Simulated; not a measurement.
Job for the program: R-CCSD(T)/aug-cc-pVDZ on C2H6 (SMILES CC) with ghost functions.

Input:
```yaml
crystal:
  periodic: [false, false, false]
  atoms:
    - {symbol: C, position_ang: [-0.80906645, -0.17919844, 3.83882082]}
    - {symbol: C, position_ang: [0.67632429, 0.13400092, 3.68330934]}
    - {symbol: H, position_ang: [-1.34289088, 0.65141688, 4.30478583]}
    - {symbol: H, position_ang: [-0.96478632, -1.06239668, 4.46146823]}
    - {symbol: H, position_ang: [-1.27957155, -0.37341742, 2.87284691]}
    - {symbol: H, position_ang: [0.83476673, 1.01963685, 3.06499179]}
    - {symbol: H, position_ang: [1.21041784, -0.69472907, 3.21391400]}
    - {symbol: H, position_ang: [1.14542931, 0.32064814, 4.65126843]}
basis:
  gaussian:
    orbitals: aug-cc-pVDZ
    ghost_atoms:
      - {symbol: C, position_ang: [-0.17962705, -0.32882657, 0.15073837]}
      - {symbol: O, position_ang: [0.61043520, 0.46425147, 0.04112421]}
magnetization: {spin_polarized: false}
correlation: {method: ccsd_t, electrons: outside_noble_gas}
scf: {lower_state_search: off}
```

It printed:

```
WARN dft: RAYON_NUM_THREADS=1 ignored (pool sized by the plan → 1); use --threads N
Functional definition: HF
these checks for a lower state are left out or cut short: stability, starts, cluster_reference, orbital_swaps, neighbouring_geometries, increment
integrals: 0.34 GiB planned
1235 factors; integrals over basis functions are off by at most 7.3e-4 eV
mean field: 0.31 GiB planned
mean field evaluation 1: about -2153.7781 eV, gradient 3.0e1 eV
mean field evaluation 2: about -2153.7781 eV, gradient 3.0e1 eV
mean field evaluation 4: about -2156.1354 eV, gradient 2.3e0 eV
mean field evaluation 8: about -2156.1582 eV, gradient 3.7e-4 eV
mean field -2156.15821224 eV, -79.2373528032 hartree, gradient 2.0e-6 eV, S^2 0.000000; 0 other end points of the search recorded, 0 dependent functions left out
2 core orbitals not correlated
reference -2156.15821224 eV, -79.2373528032 hartree; 7, 7 occupied and 137, 137 virtual orbitals, 1235 factors
second order -8.53821954 eV of doubles, -0.00000000 eV of singles
coupled cluster: 1.00 GiB planned
cycle   1  -9.25588577 eV  change   -7.2e-1 eV  update   5.7e-2
cycle   2  -9.51184575 eV  change   -2.6e-1 eV  update   1.7e-2
cycle   3  -9.53525655 eV  change   -2.3e-2 eV  update   4.5e-3
cycle   4  -9.53587716 eV  change   -6.2e-4 eV  update   1.3e-3
cycle   5  -9.53593604 eV  change   -5.9e-5 eV  update   3.2e-4
cycle   6  -9.53598800 eV  change   -5.2e-5 eV  update   9.5e-5
cycle   7  -9.53600841 eV  change   -2.0e-5 eV  update   2.3e-5
cycle   8  -9.53601660 eV  change   -8.2e-6 eV  update   6.5e-6
perturbative correction -0.26477863 eV, -0.0097304353 hartree
Total energy: -2165.95900747 eV, -79.5975253849 hartree
Checks for a lower state left out: stability, starts, cluster_reference, orbital_swaps, neighbouring_geometries, increment
```

The calculation finished and met its thresholds.

Cost: very roughly 17 core-seconds.
